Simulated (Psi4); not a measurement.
# UHF/cc-pVTZ (density fitting, sweep point 2) run of Si2H5O (SMILES O[SiH][SiH3])

What is the vertical doublet–quartet gap of Si2H5O at UHF/cc-pVTZ (density fitting, sweep point 2)? Input form: a Python script.

The results are computed with Psi4 1.11.

**1. The molecule**

Si2H5O: 8 atoms, total charge 0, spin state doublet. SMILES: `O[SiH][SiH3]`. The shape is that of a PBE0-D4/def2-TZVP optimisation. This is one conformer, not always the lowest.

Bond lengths: O1–Si2 1.657 Å, Si2–Si3 2.344 Å, O1–H4 0.959 Å, Si2–H5 1.490 Å, Si3–H6 1.488 Å, Si3–H7 1.491 Å, Si3–H8 1.489 Å. Angles: O1–Si2–Si3 114.2°, O1–Si2–H5 104.7°, Si3–Si2–H5 113.1°, Si2–O1–H4 116.9°, Si2–Si3–H6 108.0°, Si2–Si3–H7 114.5°, Si2–Si3–H8 108.6°, H6–Si3–H7 108.9°, H6–Si3–H8 108.7°, H7–Si3–H8 108.0°.

**2. A single-point energy at UHF/cc-pVTZ (density fitting, sweep point 2)**

Input file job.py:

```python
import psi4

psi4.set_memory(1600000000)
psi4.set_num_threads(1)
psi4.set_output_file('run.log', False)

geom = psi4.geometry("""
0 2
O     -0.929000     0.938400    -1.717100
Si     0.090400     1.134000    -0.425000
Si     0.314200    -0.774200     0.917600
H     -1.805900     0.598400    -1.530300
H      1.378700     1.582300    -1.024400
H      1.190000    -0.426800     2.069000
H      0.883900    -1.960400     0.216700
H     -1.030200    -1.148700     1.437600
units angstrom
symmetry c1
""")

psi4.set_options({
    'reference': 'uhf',
    'puream': True,
    'scf_type': 'df',
    'maxiter': 100,
})

e, wfn = psi4.energy('scf/cc-pVTZ', molecule=geom, return_wfn=True)
print('E =', round(e, 9))
```

On the command line:

```sh
python job.py
```

run.log:

```text
[...]
  Running in c1 symmetry.
[...]
  Nuclear repulsion =  142.948479423165793
[...]
  Multiplicity = 2
[...]
  Nalpha       = 21
  Nbeta        = 20
[...]
    Number of basis functions: 168
[...]
   @DF-UHF iter   1:  -655.57866744239971   -8.02370e-01   2.79636e-03 DIIS/ADIIS
[...]
   @DF-UHF iter   9:  -655.69473726551735   -1.31827e-07   4.49239e-07 DIIS
[...]
   @S^2 Observed:                7.600240456E-01
[...]
    Orbital Energies [Eh]
    ---------------------
    Alpha Occupied:
       1A    -68.802309     2A    -68.777689     3A    -20.567002
       4A     -6.148487     5A     -6.127293     6A     -4.260419
       7A     -4.251658     8A     -4.251161     9A     -4.233831
      10A     -4.233002    11A     -4.232542    12A     -1.352094
      13A     -0.770583    14A     -0.720122    15A     -0.614982
      16A     -0.561651    17A     -0.551466    18A     -0.491588
      19A     -0.486845    20A     -0.421650    21A     -0.311877
    Alpha Virtual:
      22A      0.099986    23A      0.137508    24A      0.146459
      25A      0.151273    26A      0.170906    27A      0.192931
[...]
  @DF-UHF Final Energy:  -655.69473726551735
   => Energetics <=
    Nuclear Repulsion Energy =            142.9484794231657929
    One-Electron Energy =               -1193.4399363375712255
    Two-Electron Energy =                 394.7967196488881427
    Total Energy =                       -655.6947372655173467
  UHF NO Occupations:
  HONO-2 :   19  A 1.9994743
  HONO-1 :   20  A 1.9959621
  HONO-0 :   21  A 1.0000000
  LUNO+0 :   22  A 0.0040379
  LUNO+1 :   23  A 0.0005257
[...]
 Multipole Moments:
 ------------------------------------------------------------------------------------
     Multipole            Electronic (a.u.)      Nuclear  (a.u.)        Total (a.u.)
 ------------------------------------------------------------------------------------
 L = 1.  Multiply by 2.5417464519 to convert [e a0] to [Debye]
 Dipole X            :         -1.1424576            0.7618317           -0.3806258
 Dipole Y            :          2.5503374           -2.7165735           -0.1662361
 Dipole Z            :         -1.5941434            1.8672778            0.2731343
 Magnitude           :                                                    0.4971045
[...]
```

The script printed:

```text
E = -655.694737266
```

Wall time 2.9 s (1 thread of AMD EPYC 9R45 (Zen 5), shared host); peak memory 0.38 GiB.

**3. The quartet, same level**

Input file h5osi2.py:

```python
import psi4

psi4.set_memory(1600000000)
psi4.set_num_threads(1)
psi4.set_output_file('h5osi2.out', False)

mol = psi4.geometry("""
0 4
O     -0.929000     0.938400    -1.717100
Si     0.090400     1.134000    -0.425000
Si     0.314200    -0.774200     0.917600
H     -1.805900     0.598400    -1.530300
H      1.378700     1.582300    -1.024400
H      1.190000    -0.426800     2.069000
H      0.883900    -1.960400     0.216700
H     -1.030200    -1.148700     1.437600
symmetry c1
""")

psi4.set_options({
    'basis': 'cc-pVTZ',
    'reference': 'uhf',
    'puream': True,
    'scf_type': 'df',
    'maxiter': 100,
})

E = psi4.energy("hf")
print('E =', round(E, 9))
for k, v in sorted(psi4.core.scalar_variables().items()):
    print(f'{k:45s} {v:18.10f}')
```

On the command line:

```sh
python h5osi2.py
```

h5osi2.out:

```text
[...]
  Running in c1 symmetry.
[...]
  Nuclear repulsion =  142.948479423165793
[...]
  Multiplicity = 4
[...]
  Nalpha       = 22
  Nbeta        = 19
[...]
    Number of basis functions: 168
[...]
   @DF-UHF iter   1:  -655.32448739089386   -5.48190e-01   2.96304e-03 ADIIS/DIIS
[...]
   @DF-UHF iter  13:  -655.48103690931237   -4.94224e-07   5.16615e-07 DIIS
[...]
   @S^2 Observed:                3.764205285E+00
[...]
    Orbital Energies [Eh]
    ---------------------
    Alpha Occupied:
       1A    -68.836694     2A    -68.826682     3A    -20.569938
       4A     -6.178844     5A     -6.171680     6A     -4.289934
       7A     -4.287059     8A     -4.283924     9A     -4.281672
      10A     -4.275689    11A     -4.275276    12A     -1.363610
      13A     -0.823752    14A     -0.739346    15A     -0.642020
      16A     -0.591641    17A     -0.560335    18A     -0.519241
      19A     -0.515865    20A     -0.495980    21A     -0.338463
      22A     -0.174608
    Alpha Virtual:
      23A      0.112087    24A      0.124537    25A      0.136066
[...]
  @DF-UHF Final Energy:  -655.48103690931237
   => Energetics <=
    Nuclear Repulsion Energy =            142.9484794231657929
    One-Electron Energy =               -1192.3232718150243272
    Two-Electron Energy =                 393.8937554825462257
    Total Energy =                       -655.4810369093123654
  UHF NO Occupations:
  HONO-2 :   20  A 1.0000000
  HONO-1 :   21  A 1.0000000
  HONO-0 :   22  A 1.0000000
  LUNO+0 :   23  A 0.0022373
  LUNO+1 :   24  A 0.0014962
[...]
 Multipole Moments:
 ------------------------------------------------------------------------------------
     Multipole            Electronic (a.u.)      Nuclear  (a.u.)        Total (a.u.)
 ------------------------------------------------------------------------------------
 L = 1.  Multiply by 2.5417464519 to convert [e a0] to [Debye]
 Dipole X            :         -0.9654355            0.7618317           -0.2036038
 Dipole Y            :          2.3605197           -2.7165735           -0.3560538
 Dipole Z            :         -1.5018238            1.8672778            0.3654540
 Magnitude           :                                                    0.5493500
[...]
```

Standard output:

```text
E = -655.481036909
CURRENT ENERGY                                   -655.4810369093
CURRENT REFERENCE ENERGY                         -655.4810369093
DD SOLVATION ENERGY                                 0.0000000000
HF KINETIC ENERGY                                 655.5579286874
HF POTENTIAL ENERGY                             -1311.0389655967
HF TOTAL ENERGY                                  -655.4810369093
HF VIRIAL RATIO                                     1.9998827079
NUCLEAR REPULSION ENERGY                          142.9484794232
ONE-ELECTRON ENERGY                             -1192.3232718150
PCM POLARIZATION ENERGY                             0.0000000000
PE ENERGY                                           0.0000000000
SCF ITERATION ENERGY                             -655.4810369093
SCF ITERATIONS                                     13.0000000000
SCF TOTAL ENERGY                                 -655.4810369093
TWO-ELECTRON ENERGY                               393.8937554825
```

Run time: 3.6 s. Hardware: 1 thread of AMD EPYC 9R45 (Zen 5), shared host; peak memory 0.38 GiB.

**4. Outcome**

Level: UHF/cc-pVTZ (density fitting, sweep point 2).

| quantity | value |
| --- | --- |
| doublet: total energy | -655.69474 Eh |
| doublet: dipole moment | 1.26 D |
| doublet: HOMO energy (highest over α and β) | -8.49 eV |
| doublet: LUMO energy (lowest over α and β) | 1.43 eV |
| doublet: ⟨S²⟩ | 0.760 |
| quartet: total energy | -655.48104 Eh |
| quartet: dipole moment | 1.40 D |
| quartet: HOMO energy (highest over α and β) | -4.75 eV |
| quartet: LUMO energy (lowest over α and β) | -1.93 eV |
| quartet: ⟨S²⟩ | 3.764 |
| vertical energy of the quartet above the doublet | 5.815 eV |

What this shows: At this shape the quartet lies 5.82 eV (134 kcal/mol) above the doublet.
